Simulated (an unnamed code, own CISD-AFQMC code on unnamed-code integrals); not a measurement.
C3H6O, SMILES `CCC=O` (C–C–C–O torsion 124°) (charge 0, multiplicity 1).

Cartesian coordinates (Å):
SMILES: CCC=O
```xyz
10

C     -1.0471    -0.1298     0.4936
C      0.0343    -0.1752    -0.5911
C      1.3447     0.3639    -0.0858
O      1.9642     1.2645    -0.5888
H     -1.9690    -0.5890     0.1366
H     -1.2709     0.8990     0.7794
H     -0.7317    -0.6679     1.3901
H     -0.2571     0.3871    -1.4786
H      0.2057    -1.2167    -0.8883
H      1.7269    -0.1359     0.8330
```
Charge 0, spin multiplicity 1.

Frozen-core correlation energies in cc-pVDZ at a geometry from B3LYP-D3(BJ)/def2-TZVP, on an HF energy of -191.96554 Ha (<S^2> = 0.00). Wave-function levels are from the unnamed code, the walk from an own CISD-AFQMC code on the unnamed code integrals (time step 0.005/Ha, trial state from CCSD amplitudes, largest double 0.06).

```tsv
level	correlation energy (mHa)
MP2	-599.5
CCSD	-640.6
CCSD(T)	-660.2
```

### Question
What correlation energy does phaseless AFQMC give, and where does it lie among these levels?

### Answer
-661.9 ± 0.4 mHa (one standard error). AFQMC minus each level: MP2 -62.4 mHa, CCSD -21.3 mHa, CCSD(T) -1.7 mHa.
